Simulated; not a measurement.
The input, for the program:

```yaml
crystal:
  periodic: [false, false, false]
  atoms:
    - {symbol: Si, position_ang: [-0.000446, -0.028970, 1.171745]}
    - {symbol: Al, position_ang: [-0.001279, -0.020944, -1.229699]}
    - {symbol: H, position_ang: [0.046685, 1.367882, 0.267998]}
basis:
  gaussian: {orbitals: cc-pVDZ}
magnetization: {spin_polarized: false, initial_magnetization: 2}
correlation: {method: dmrg, electrons: outside_noble_gas}
accuracy: high
output: {forces: true}
```

```sh
$ dft run in.yaml --threads 1 --pin off --events-out ev --progress --plain --max-ram 2393MiB
```

**Question.** What does the program do with this input?

**Answer.** Refused. The input was made wrong on purpose (a method name that the input doesn't accept), so the run isn't a sound calculation of what was asked.
```
Error: YAML parse error: error: line 10 column 23: unknown variant `dmrg`, expected one of mp2, rpa, ccsd, ccsd_t, bccd, bccd_t, ccsdt, ccsdt_q, ccsdt_q_b, ccsdtq, fci, sc_nevpt2, fic_nevpt4_sd, fic_mrcisd_q, fic_mrcisd_q_relaxed
  --> <input>:10:23
   |
 8 |   gaussian: {orbitals: cc-pVDZ}
 9 | magnetization: {spin_polarized: false, initial_magnetization: 2}
10 | correlation: {method: dmrg, electrons: outside_noble_gas}
   |                       ^ unknown variant `dmrg`, expected one of mp2, rpa, ccsd, ccsd_t, bccd, bccd_t, ccsdt, ccsdt_q, ccsdt_q_b, ccsdtq, fci, sc_nevpt2, fic_nevpt4_sd, fic_mrcisd_q, fic_mrcisd_q_relaxed
11 | accuracy: high
12 | output: {forces: true}
   |
```

Timing: the CCSD(T)/cc-pVDZ run behind this (3 atoms in its input) lasted 0.03 s of wall time on one thread of AMD EPYC 7B13. The host was shared with other jobs. The program was a development build.
